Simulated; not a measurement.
Computed with an electronic-structure code on PBE0-D4/def2-TZVP structures; ΔE is electronic, products minus reactants. CBS: MP2 limit from def2 TZ/QZ plus the TZ coupled-cluster correction, frozen cores. This one scheme is used for every species. One conformer a species, not always the lowest.

`OCCCF` + H₂ → `CCO` + `CF`  (hydrogenolysis of a C–C bond)

`OCCCF`:

```xyz
12

O     1.827    1.150    0.320
C     1.007    0.077   -0.097
C    -0.423    0.430    0.243
C    -1.408   -0.621   -0.194
F    -1.175   -1.814    0.476
H     2.745    0.901    0.191
H     1.286   -0.856    0.407
H     1.097   -0.088   -1.181
H    -0.685    1.374   -0.248
H    -0.511    0.593    1.321
H    -1.325   -0.830   -1.266
H    -2.434   -0.316    0.027
```

H₂:

```xyz
2

H    -0.346    0.139   -0.002
H     0.346   -0.139    0.002
```

`CCO`:

```xyz
9

C     0.267   -0.012   -0.873
C    -0.445    0.262    0.434
O    -0.219   -0.740    1.403
H     0.030    0.756   -1.614
H    -0.027   -0.984   -1.275
H     1.353   -0.015   -0.736
H    -1.526    0.280    0.279
H    -0.159    1.251    0.820
H     0.727   -0.797    1.562
```

`CF`:

Z-matrix (Å, degrees):
```
C
F 1 1.376
H 1 1.092 2 109.1
H 1 1.092 2 109.1 3 -120.0
H 1 1.092 2 109.1 3 120.0
```

| level | ΔE (eV) |
| --- | --- |
| CCSD(T)/def2-TZVPP | -0.48 |
| HF/def2-QZVPP | -0.68 |

**Question.** What does CCSD(T)/CBS give? (An estimate is asked.)

**Answer.** The program gave: -0.47 eV. The listed levels differ from it by -0.01, -0.21 eV.

Largest T1 diagnostic among the species: 0.010.

The D4 term adds +0.08 eV with B3LYP and +0.04 eV with PBE0; it sums over pairs of atoms, weighted by their polarisabilities, and B3LYP, whose exchange is more repulsive, gets the larger term. In def2-TZVPP, CCSD(T) changes the Hartree–Fock value by +0.20 eV (the triples alone add +0.04 eV) and MP2 changes it by +0.22 eV.

B3LYP here is the variant with VWN-RPA as its local correlation; programs differ in this.

CCSD(T)/CBS has its own doubt, a few kJ/mol and more with outer-core shells, so smaller differences from it don't rank the levels.

Wall-clock times of runs on species here (2 to 12 atoms): PBE0-D4/def2-TZVPP single point (4 runs), 0.05 to 2.9 s each on 2 to 4 threads; PBE0-D4/def2-TZVP vibrational analysis (3 runs), 0.15 to 63 s each on 2 threads; CCSD(T)/def2-QZVPP single point (2 runs), 0.15 to 16 s each on 2 threads; PBE0-D4/def2-TZVP relaxation (4 runs), 0.15 to 21 s each on 2 to 4 threads; CCSD(T)/def2-TZVPP single point (4 runs), 0.1 s to 3.7 min each on 2 to 4 threads; MP2/def2-QZVPP single point (2 runs), 15 to 28 s each on 2 to 4 threads. The processor was Arm Neoverse V1 (where recorded). Some hosts were shared, so the times are rough. The program was a development build.
